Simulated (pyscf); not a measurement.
hydrogen (H₂) + cyclic C₆H₅ (SMILES [c]1ccccc1) [doublet] → benzene (SMILES c1ccccc1) + H atom (H•), a hydrogen abstraction (doublet surface; H–H broken, C–H formed). Single points on ωB97X-D3(BJ)/def2-SVP structures (PySCF, gas phase). Energies in kJ/mol from the separated reactants.

Small-basis levels: PySCF, no dispersion term, spherical d functions. AM1 to PM7: differences of heats of formation from MOPAC. Open shells are spin-unrestricted. 

```
level                   barrier  reaction energy
----------------------  -------  ---------------
BP86/6-31G*                 9.3            -26.0
B3LYP/3-21G                15.6            -36.8
B3LYP/LANL2DZ              18.5            -35.2
M06-2X/6-31G*              28.1            -48.3
B3LYP/6-311+G**            20.5            -30.6
B3LYP/def2-SVP             12.8            -40.7
PM6                        37.3           +123.2
ωB97M-D3(BJ)/def2-TZVP     21.6            -48.9
```

Against the last row the barrier runs from -12.3 (BP86/6-31G*) to +15.7 kJ/mol (PM6). At PM6 this geometry lies under one side, so the entry may be no barrier of that level: it is a single point on another level's saddle. ωB97M-D3(BJ)/def2-TZVP has limits of its own. This is the saddle that the search found; another between the same sides may lie lower. The angle at the transferred H is 180°.
